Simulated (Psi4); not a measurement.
Dimer: HCl (SMILES Cl) (first 2 atoms) with H2S (SMILES S); geometry from B3LYP-D3(BJ)/def2-TZVP, rigid monomers moved along the line of their centres of mass till H2···S3 is 4.30 Å.
(charge 0, multiplicity 1):
```xyz
5

Cl    -0.23467     0.31585    -0.70187
H     -0.51165     0.48620     0.55672
S     -1.23517     0.74448     4.78523
H      0.05883     0.50993     5.05950
H     -1.54972    -0.56003     4.84830
```

Computed with SAPT0/jun-cc-pV(D+d)Z in Psi4.

Give the four SAPT terms and the total, and say what mostly holds the pair together.

electrostatics -27.3, exchange 1.1, induction -1.7, dispersion -3.9, total -31.8 meV; the largest attraction is electrostatics.
